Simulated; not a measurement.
Two isomers of C4H8S: A = `C1CCSC1`, B = `C=CCCS`.

Computed with an electronic-structure code on PBE0-D4/def2-TZVP structures; ΔE is electronic, products minus reactants. CCSD(T)/CBS adds triple-zeta CCSD(T) − MP2 to the extrapolated MP2 energy (def2 sets, frozen cores). DFT in def2-TZVPP. B3LYP here is the variant with VWN-RPA as its local correlation; programs differ in this. Each species was taken in one conformer, which may not be the lowest.

A:

Z-matrix (Å, degrees):
```
C
C 1 1.520
C 1 1.520 2 106.3
H 1 1.093 2 111.2 3 -122.5
H 1 1.094 2 109.7 3 118.4
S 2 1.822 1 106.1 3 -37.7
H 2 1.092 1 111.2 3 81.0
H 2 1.090 1 112.6 3 -157.0
C 3 1.520 1 106.3 2 49.4
H 3 1.094 1 109.6 2 -69.1
H 3 1.093 1 112.3 2 171.2
H 9 1.092 3 111.2 1 81.0
H 9 1.090 3 112.6 1 -157.0
```

B:

Z-matrix (Å, degrees):
```
C
C 1 1.496
C 1 1.516 2 116.1
H 1 1.095 2 109.0 3 123.7
H 1 1.099 2 107.8 3 -122.1
C 2 1.326 1 126.9 3 10.8
H 2 1.088 1 114.8 3 -170.3
S 3 1.814 1 114.5 2 73.6
H 3 1.092 1 109.8 2 -170.0
H 3 1.092 1 111.4 2 -51.8
H 6 1.083 2 121.0 1 178.7
H 6 1.085 2 122.5 1 -1.0
H 8 1.342 3 96.8 1 -53.8
```

Which is lower in electronic energy at CCSD(T)/CBS, and by how much? (An estimate is asked.)

The calculation gave: A, by 82.2 kJ/mol.

Give E(B) − E(A) in kJ/mol with CCSD(T)/def2-TZVPP, B3LYP, HF/def2-TZVPP, B3LYP-D4, CCSD/def2-TZVPP, PBE-D4, r2SCAN-D4. (Best estimate.)

The program gave: CCSD(T)/def2-TZVPP 81.5, B3LYP 69.8, HF/def2-TZVPP 69.9, B3LYP-D4 71.8, CCSD/def2-TZVPP 81.4, PBE-D4 86.5, r2SCAN-D4 86.2. None reverses the order clearly.

Largest T1 diagnostic: 0.010.

From PBE to PBE0 (25 % exact exchange), in def2-TZVPP and without D4, E(B) − E(A) moves by +10.0 kJ/mol. In def2-TZVPP, CCSD(T) changes the Hartree–Fock value by +11.6 kJ/mol (the triples alone add +0.1 kJ/mol) and MP2 changes it by +23.1 kJ/mol.

Wall-clock times of runs on species here (13 atoms): PBE-D4/def2-TZVPP single point (2 runs), 2.9 to 3.1 s each; PBE0-D4/def2-TZVPP single point (2 runs), 3.5 to 3.6 s each; B3LYP-D4/def2-TZVPP single point (2 runs), 6 s each; PBE0-D4/def2-TZVP relaxation (2 runs), 22 to 29 s each; PBE0-D4/def2-TZVP vibrational analysis, 3.5 min; CCSD(T)/def2-TZVPP single point (2 runs), 3.8 to 4.1 min each. They ran on 4 threads of Arm Neoverse V1 or Arm Neoverse V2. The hosts were shared with other jobs. The program was a development build.
